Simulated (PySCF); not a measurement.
# Deuteron quadrupole couplings in `C=C1CC(C)C1`

Compound: C₆H₁₀.
Numbering: `[CH2:1]=[C:2]1[CH2:3][CH:4]([CH3:5])[CH2:6]1` (hydrogens: H7, H8 on C1; H9, H10 on C3; H11 on C4; H12, H13, H14 on C5; H15, H16 on C6)

Geometry (PBE0-D3(BJ)/def2-SVP, Å), atoms numbered from 1 in this order:
```
atom  x, y, z in Å
C1     2.5985    0.1328    0.1894
C2     1.2719    0.0414    0.1998
C3     0.2024    0.1822   -0.8595
C4    -0.8324    0.3918    0.2780
C5    -2.1415   -0.3613    0.2032
C6     0.2365   -0.0934    1.2929
H7     3.1772    0.0559    1.1144
H8     3.1502    0.2926   -0.7416
H9     0.3263    0.9871   -1.6008
H10    0.0262   -0.7631   -1.4026
H11   -1.0200    1.4686    0.4190
H12   -1.9646   -1.4403    0.0618
H13   -2.7605   -0.0106   -0.6380
H14   -2.7304   -0.2367    1.1259
H15    0.0735   -1.1459    1.5851
H16    0.3867    0.4987    2.2092
```

Level: PBE0/pcSseg-1 (PySCF, non-relativistic); Q(2H) = 0.00286 b; rigid geometry, the same for H and D, with no vibrational averaging.

Task: Rank these positions by the coupling χzz of a deuteron there, largest first.
A. H9 (methylene hydrogen)
B. H11 (methine hydrogen)
C. H8 (vinylic hydrogen)

Result: C (207 kHz), A (197 kHz), B (192 kHz).

Task: Give the electric field gradient Vzz (the principal value of largest size), its asymmetry and the 2H coupling at each hydrogen.

Result: 
| atom | bonded to | bond length (Å) | Vzz (au) | η | χzz (kHz) |
| --- | --- | --- | --- | --- | --- |
| H7 | C1 | 1.094 | 0.3082 | 0.06 | 207 |
| H8 | C1 | 1.094 | 0.3080 | 0.06 | 207 |
| H9 | C3 | 1.101 | 0.2928 | 0.01 | 197 |
| H10 | C3 | 1.104 | 0.2860 | 0.02 | 192 |
| H11 | C4 | 1.102 | 0.2859 | 0.03 | 192 |
| H12 | C5 | 1.103 | 0.2886 | 0.02 | 194 |
| H13 | C5 | 1.102 | 0.2912 | 0.02 | 196 |
| H14 | C5 | 1.102 | 0.2912 | 0.02 | 196 |
| H15 | C6 | 1.104 | 0.2860 | 0.02 | 192 |
| H16 | C6 | 1.101 | 0.2927 | 0.01 | 197 |

Task: How does χzz go with the bond length over the 10 C–H bonds?

Result: A straight-line fit has a slope of -14.7 kHz for each 0.01 Å, with a correlation coefficient of -0.98, over lengths from 1.094 to 1.104 Å. The longer bonds have the smaller couplings here.

Task: A static deuteron (I = 1) shows a doublet split by (3/2)χ, (3/4)χ(1 + η) and (3/4)χ(1 − η) with the field along z, y and x of the gradient. What are these for H7?

Result: With |χ| = 207.1 kHz and η = 0.063: 311, 165 and 146 kHz, to first order and without motion.

The structure is a single PBE0-D3(BJ)/def2-SVP conformer in the gas phase; no vibrational or solvent corrections. The basis is small and wasn't made for field gradients, so the couplings can be 20 % off.

The PBE0/pcSseg-1 NMR shielding run behind this (16 atoms in its input) took 20 s on one thread (processor not recorded).
